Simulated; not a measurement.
Consider the isomerisation: `C/C(Cl)=C\O` → `OC/C=C/Cl`.

Computed with an electronic-structure code on PBE0-D4/def2-TZVP structures; ΔE is electronic, products minus reactants. CCSD(T)/CBS is the MP2 limit (def2-TZVPP, def2-QZVPP) plus CCSD(T) − MP2 in def2-TZVPP, frozen cores. Double bonds are as drawn, so ΔE can hold a change between cis and trans. One conformer a species, not always the lowest.

```json
{"species": "`C/C(Cl)=C\\O`", "MP2/def2-QZVPP energy (Eh)": "-651.95633"}
{"species": "`OC/C=C/Cl`", "MP2/def2-QZVPP energy (Eh)": "-651.94740"}
```

Q: Work out ΔE.

A: ΔE = (-651.94740) − (-651.95633) = 0.00893 Eh = +5.6 kcal/mol. CCSD(T)/CBS gives +5.0 kcal/mol.

Largest T1 diagnostic among the species: 0.011.

In def2-TZVPP, CCSD(T) changes the Hartree–Fock value by +1.8 kcal/mol (the triples alone add +0.4 kcal/mol) and MP2 changes it by +2.6 kcal/mol.

Wall time of a run on species here: PBE0-D4/def2-TZVP vibrational analysis, 2 min. It ran on 4 threads of Intel Xeon Platinum 8259CL. Shared host; development build.
